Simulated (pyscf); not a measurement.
## Routes from H₃C–Cl + Cl•

Candidate steps break at most two bonds and form at most two. Each was searched with GFN2-xTB (tblite) first. Single points on ωB97X-D3(BJ)/def2-SVP structures (PySCF, gas phase). Correlated levels are frozen-core, on RHF or UHF. ΔMP2 is the change of the MP2 total energy from the triple- to the quadruple-zeta basis. Energies: CCSD(T)/def2-TZVPP + ΔMP2(QZVPP), kcal/mol, from the separated reactants, doublet surface.

| products | type | ΔE‡ | ΔE | ΔG‡ 298 K | ΔG‡ 900 K | ν‡ (cm⁻¹) |
|---|---|---|---|---|---|---|
| H₃C–Cl + Cl• | substitution at C | 25.3 | 0.0 | 31.0 | 45.1 | 981i |
| Cl–Cl + CH₃• | atom transfer | 48.6 | +29.8 | 52.2 | 63.7 | 1076i |
| Cl–CH₂–Cl + H• | substitution at C | 50.7 | +25.6 | 53.1 | 67.4 | 1528i |

Row 2: This saddle is strongly bent at the transferred Cl. The reverse reaction, CH₃• taking Cl from Cl₂, is known to be nearly barrierless along a near-linear path, so the easiest route lies far below this saddle, with a barrier close to ΔE. On the reactant side the descent ends in what is likely a three-electron adduct, which functionals tend to overbind, 6.4 kcal/mol under the separated species and 53.9 kcal/mol under the saddle at ωB97X-D3(BJ)/def2-TZVP. Row 3: On the reactant side the descent ends in what is likely a three-electron adduct, which functionals tend to overbind, 6.4 kcal/mol under the separated species and 56.2 kcal/mol under the saddle at ωB97X-D3(BJ)/def2-TZVP. 

Candidates for which no direct saddle was found, with how the search ended (this doesn't prove that none exists):
- •H₂C–Cl + HCl, by loss of HCl from H₃C–Cl while Cl• adds at C: saddle found joins the same species on both sides

Direct abstraction of H by Cl•, which also gives •H₂C–Cl + HCl, was not located in this set. It is known to be the main reaction, with a barrier far below those in the table. Plain bond fissions and candidates not yet searched are not listed, and one of them may be faster. Each barrier is that of the saddle found; lower ones may exist. The CCSD(T) − MP2 part came from the unnamed code, without density fitting, on the same reference. A UHF reference is spin-contaminated (<S²> up to 0.94), which harms MP2 most. Left out: orbital degeneracy and the spin-orbit lowering of Cl.
